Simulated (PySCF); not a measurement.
One of the candidates below gave these computed data.

All candidates are C3H5NO.

* UV, first state: lowest singlet excitation: 6.63 eV (187 nm, f = 0.001) [TDDFT PBE0/def2-SVPD]
* Valence photoelectron: vertical ionisation energy: 10.37 eV [ΔSCF PBE0/def2-SVPD]
* NMR, other nuclei: isotropic shieldings of nuclei other than C and H, by class: 217 (1 N), 201 (1 O) ppm [GIAO B97-2/pcSseg-2]
* Polarisability: 47.1 au [PBE0/def2-SVPD]
* XPS: C1s 291.3, C1s 292.8, C1s 294.6, N1s 405.8, O1s 539.0 eV [ΔSCF SCAN, pcX-2 on the ionised atom, pcseg-1 elsewhere, spin-free X2C]
* Couplings: largest of the computed one-bond spin–spin couplings (means over like bonds): 13C–1H +146.8 (×2), 13C–1H +134.4 (×3), 15N–13C -63.8, 13C–13C +36.2, 17O–13C +19.7, 15N–13C -15.9 Hz [B3LYP/pcJ-1, spin–dipole term left out for some pairs]
* Rotational structure: rotational constants A, B, C: 15.864, 2.842, 2.486 GHz [PBE0-D3(BJ)/def2-SVP]
* Triplet: lowest triplet excitation (Tamm–Dancoff): 6.16 eV [TDA PBE0/def2-SVPD]
* 13C NMR: chemical shifts (computed TMS as zero) by class: 123.3 (1 C), 40.5 (1 C), 20.6 (1 C) ppm [GIAO B97-2/pcSseg-2]

Electronic properties: PySCF, gas phase, density fitting. Levels stand in brackets. Geometry: PBE0-D3(BJ)/def2-SVP, one conformer, isolated molecule. NMR values are class means; diastereotopic atoms form classes of their own.

Question: Which candidate is it?
A. `CCN=C=O` (ethylisocyanate)
B. `N#CCCO` (3-hydroxypropionitrile)
C. `COCC#N` (methoxyacetonitrile)

Answer: A. It is `CCN=C=O`. Numbering: `[CH3:1][CH2:2][N:3]=[C:4]=[O:5]`. Its formula, C3H5NO, gives 2 degrees of unsaturation: 0 rings and 2 π bonds in the structure found. 3 carbons fall into 3 classes; from least to most shielded: isocyanate carbon [C4] (123.3 ppm), sp3 carbon bound to nitrogen [C2] (40.5 ppm), methyl carbon [C1] (20.6 ppm). The other shieldings belong to: 217 ppm, isocyanate nitrogen [N3]; 201 ppm, oxygen bonded to C [O5]. The couplings run between: +146.8 Hz, sp3 carbon bound to nitrogen [C2] and its hydrogen (with 1 like pair); +134.4 Hz, methyl carbon [C1] and its hydrogen (with 2 like pairs); -63.8 Hz, isocyanate nitrogen [N3] and isocyanate carbon [C4]; +36.2 Hz, methyl carbon [C1] and sp3 carbon bound to nitrogen [C2]; +19.7 Hz, oxygen bonded to C [O5] and isocyanate carbon [C4]; -15.9 Hz, isocyanate nitrogen [N3] and sp3 carbon bound to nitrogen [C2]. The core levels belong to: C1s 291.3 eV, methyl carbon [C1]; C1s 292.8 eV, sp3 carbon bound to nitrogen [C2]; C1s 294.6 eV, isocyanate carbon [C4]; N1s 405.8 eV, isocyanate nitrogen [N3]; O1s 539.0 eV, oxygen bonded to C [O5]. The first electron is taken from the HOMO, whose largest Löwdin shares are 0.38 on the isocyanate nitrogen, 0.28 on the oxygen bonded to C, 0.13 on the isocyanate carbon and 0.10 on the sp3 carbon bound to nitrogen. By its constants the optimised geometry is an asymmetric top.

The others, at the same levels:
- `COCC#N` fails: its computed core binding energies are C1s 292.6, C1s 292.8, C1s 294.0, N1s 405.5, O1s 539.4 eV, rotational constant A is 12.154 GHz (against 15.864 GHz) and smallest rotational constant is 2.870 GHz (against 2.486 GHz).
- `N#CCCO` fails: its computed core binding energies are C1s 292.6, C1s 292.6, C1s 293.1, N1s 405.4, O1s 539.4 eV, lowest singlet excitation is 7.35 eV (169 nm, f = 0.006) (against 6.63 eV) and vertical ionisation energy is 10.97 eV (against 10.37 eV).

Each candidate is one conformer, not necessarily the lowest. The conformers computed, where there is a choice (atom-mapped SMILES and torsion angles):
- `[CH3:1][CH2:2][N:3]=[C:4]=[O:5]`: C1–C2–N3–C4 -7°
- `[CH3:1][O:2][CH2:3][C:4]#[N:5]`: C1–O2–C3–C4 -67°
- `[N:1]#[C:2][CH2:3][CH2:4][OH:5]`: C2–C3–C4–O5 59°, H–O5–C4–C3 -66°

Timing: 9 timed runs behind this (inputs of 10 atoms) took 13 to 49 s of wall time each (median 27 s), on one thread of Arm Neoverse V1 or Intel Xeon Platinum 8488C (where recorded). Of these: B3LYP/pcJ-1 indirect spin-spin coupling, 13 s; B97-2/pcSseg-2 NMR shielding, 19 s; PBE0-D3(BJ)/def2-SVP geometry optimisation (2 runs), 20 to 32 s each; TDDFT PBE0/def2-SVPD (2 runs), 34 to 49 s each. This isn't a like-for-like benchmark. Some hosts were shared, so the times are rough.
